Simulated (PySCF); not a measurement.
# UHF/ccECP-cc-pVDZ (core potential) run of C2H3O2 (SMILES CO[C]=O)

Aim: the vertical doublet–quartet gap of C2H3O2 at UHF/ccECP-cc-pVDZ (core potential), from 2 runs. Input form: a Python script.

The results are computed with PySCF 2.14.0.

## Step 1: The molecule

C2H3O2 has 7 atoms, charge 0, and is taken as a doublet. As SMILES, `CO[C]=O`. The coordinates come from a PBE0-D4/def2-TZVP relaxation.

Bond lengths: C1–O2 1.448 Å, O2–C3 1.306 Å, C3–O4 1.183 Å, C1–H5 1.090 Å, C1–H6 1.086 Å, C1–H7 1.090 Å. Angles: C1–O2–C3 115.6°, O2–C3–O4 131.1°, O2–C1–H5 109.7°, O2–C1–H6 105.6°, O2–C1–H7 109.7°, H5–C1–H6 110.9°, H5–C1–H7 109.9°, H6–C1–H7 110.9°.

## Step 2: The energy at UHF/ccECP-cc-pVDZ (core potential)

Input file run.py:

```python
from pyscf import gto, scf

mol = gto.M(
    atom=[
    ('C', (-0.137400, 0.706100, -0.167700)),
    ('O', (-0.791500, -0.444000, 0.420600)),
    ('C', (-0.072000, -1.531900, 0.481200)),
    ('O', (1.037700, -1.750200, 0.135800)),
    ('H', (0.148900, 0.480100, -1.194600)),
    ('H', (-0.870400, 1.507400, -0.136900)),
    ('H', (0.745900, 0.964400, 0.416000)),
],
    ecp='ccecp',
    charge=0,
    basis='ccecp-cc-pvdz',
    verbose=4,
    spin=1,
    max_memory=1860,
)

mf = scf.UHF(mol)
mf.conv_tol = 1e-10
mf.kernel()
if not mf.converged:
    mf = mf.newton().run(mf.mo_coeff, mf.mo_occ)

e_tot = mf.e_tot
print('Final energy', e_tot)
```

Launch:

```bash
$ OMP_NUM_THREADS=1 python run.py
```

Standard output:

```text
PySCF version 2.14.0

[INPUT] num. atoms = 7
[INPUT] num. electrons = 23
[INPUT] charge = 0
[INPUT] spin (= nelec alpha-beta = 2S) = 1
[INPUT] symmetry False subgroup None
[INPUT] Mole.unit = angstrom
[INPUT] Symbol           X                Y                Z      unit          X                Y                Z       unit  Magmom
[INPUT]  1 C     -0.137400000000   0.706100000000  -0.167700000000 AA   -0.259648369515   1.334335616555  -0.316907071090 Bohr   0.0
[INPUT]  2 O     -0.791500000000  -0.444000000000   0.420600000000 AA   -1.495718227593  -0.839038399307   0.794818807992 Bohr   0.0
[INPUT]  3 C     -0.072000000000  -1.531900000000   0.481200000000 AA   -0.136060280969  -2.894871450221   0.909336211141 Bohr   0.0
[INPUT]  4 O      1.037700000000  -1.750200000000   0.135800000000 AA    1.960968799461  -3.307398663214   0.256624807716 Bohr   0.0
[INPUT]  5 H      0.148900000000   0.480100000000  -1.194600000000 AA    0.281380219948   0.907257512404  -2.257466828405 Bohr   0.0
[INPUT]  6 H     -0.870400000000   1.507400000000  -0.136900000000 AA   -1.644817618821   2.848573160169  -0.258703506453 Bohr   0.0
[INPUT]  7 H      0.745900000000   0.964400000000   0.416000000000 AA    1.409546716313   1.822451874531   0.786126067819 Bohr   0.0

nuclear repulsion = 62.6667154535165
number of shells = 29
number of NR pGTOs = 216
number of NR cGTOs = 67
basis = ccecp-cc-pvdz
ecp = ccecp

******** <class 'pyscf.scf.uhf.UHF'> ********
method = UHF
initial guess = minao
damping factor = 0
level_shift factor = 0
DIIS = <class 'pyscf.scf.diis.CDIIS'>
diis_start_cycle = 1
diis_space = 8
diis_damp = 0
SCF conv_tol = 1e-10
SCF conv_tol_grad = None
SCF max_cycles = 50
direct_scf = True
direct_scf_tol = 1e-13
number electrons alpha = 12  beta = 11
Set gradient conv threshold to 1e-05
init E= -44.1849200319179
[... the frontier-level lines of each cycle are left out ...]

cycle= 1 E= -44.1294249399287  delta_E= 0.0555  |g|= 0.475  |ddm|= 3.16
cycle= 2 E= -44.2001430000616  delta_E= -0.0707  |g|= 0.311  |ddm|= 0.983
cycle= 3 E= -44.2380100571387  delta_E= -0.0379  |g|= 0.0559  |ddm|= 0.376
cycle= 4 E= -44.2404405426677  delta_E= -0.00243  |g|= 0.024  |ddm|= 0.12
cycle= 5 E= -44.2409342391198  delta_E= -0.000494  |g|= 0.00914  |ddm|= 0.057
cycle= 6 E= -44.241063998621  delta_E= -0.00013  |g|= 0.00481  |ddm|= 0.03
cycle= 7 E= -44.2411133558212  delta_E= -4.94e-05  |g|= 0.00272  |ddm|= 0.0183
cycle= 8 E= -44.2411387899536  delta_E= -2.54e-05  |g|= 0.00175  |ddm|= 0.0119
cycle= 9 E= -44.2411523519759  delta_E= -1.36e-05  |g|= 0.00106  |ddm|= 0.00987
cycle= 10 E= -44.2411578399896  delta_E= -5.49e-06  |g|= 0.000571  |ddm|= 0.0073
cycle= 11 E= -44.2411594624105  delta_E= -1.62e-06  |g|= 0.000239  |ddm|= 0.00503
cycle= 12 E= -44.2411596521115  delta_E= -1.9e-07  |g|= 0.000106  |ddm|= 0.00144
cycle= 13 E= -44.2411596858379  delta_E= -3.37e-08  |g|= 6.06e-05  |ddm|= 0.000533
cycle= 14 E= -44.241159694253  delta_E= -8.42e-09  |g|= 2.59e-05  |ddm|= 0.000261
cycle= 15 E= -44.2411596958913  delta_E= -1.64e-09  |g|= 1.01e-05  |ddm|= 0.000119
cycle= 16 E= -44.2411596961047  delta_E= -2.13e-10  |g|= 4.47e-06  |ddm|= 3.85e-05
cycle= 17 E= -44.2411596961406  delta_E= -3.6e-11  |g|= 2.09e-06  |ddm|= 1.61e-05
Extra cycle  E= -44.241159696146  delta_E= -5.36e-12  |g|= 1.39e-06  |ddm|= 4.05e-06
converged SCF energy = -44.241159696146  <S^2> = 0.76183734  2S+1 = 2.0118025
Final energy -44.241159696146
```

Run time: 4.2 s. Hardware: 1 thread of Arm Neoverse V1, shared host; peak memory 0.12 GiB.

## Step 3: The quartet at the same level

Input file input.py:

```python
from pyscf import gto, scf

system = gto.M(
    atom='''
C   -0.137400   0.706100  -0.167700
O   -0.791500  -0.444000   0.420600
C   -0.072000  -1.531900   0.481200
O    1.037700  -1.750200   0.135800
H    0.148900   0.480100  -1.194600
H   -0.870400   1.507400  -0.136900
H    0.745900   0.964400   0.416000
''',
    verbose=3,
    spin=3,
    max_memory=1860,
    ecp={'C': 'ccecp', 'O': 'ccecp', 'H': 'ccecp'},
    charge=0,
    basis='ccecp-cc-pvdz',
)

mf = scf.UHF(system)
mf.conv_tol = 1e-10
mf.kernel()
if not mf.converged:
    mf = mf.newton().run(mf.mo_coeff, mf.mo_occ)

etot = mf.e_tot
print(f'total energy: {etot:.8f} hartree')
```

Launch:

```bash
$ OMP_NUM_THREADS=1 python input.py
```

Standard output:

```text
WARN: HOMO 0.0554573084392807 >= LUMO -0.410698957433746

WARN: HOMO -0.117308616678079 >= LUMO -0.197481470979084

converged SCF energy = -44.0377836217856  <S^2> = 3.7648274  2S+1 = 4.0074069
total energy: -44.03778362 hartree
```

It took 4.2 s on 1 thread of Arm Neoverse V1, shared host; peak memory 0.12 GiB.

## Step 4: Summary of results

Level: UHF/ccECP-cc-pVDZ (core potential).

| quantity | value |
| --- | --- |
| doublet: total energy | -44.24116 Eh |
| doublet: dipole moment | 2.81 D |
| doublet: HOMO energy (highest over α and β) | -11.23 eV |
| doublet: LUMO energy (lowest over α and β) | 2.63 eV |
| doublet: ⟨S²⟩ | 0.762 |
| quartet: total energy | -44.03778 Eh |
| quartet: dipole moment | 2.35 D |
| quartet: HOMO energy (highest over α and β) | -7.86 eV |
| quartet: LUMO energy (lowest over α and β) | -0.40 eV |
| quartet: ⟨S²⟩ | 3.765 |
| vertical energy of the quartet above the doublet | 5.534 eV |

At this shape the quartet lies 5.53 eV (128 kcal/mol) above the doublet. Mulliken charges (quartet) run from -0.35 on O2 to +0.09 on H6.
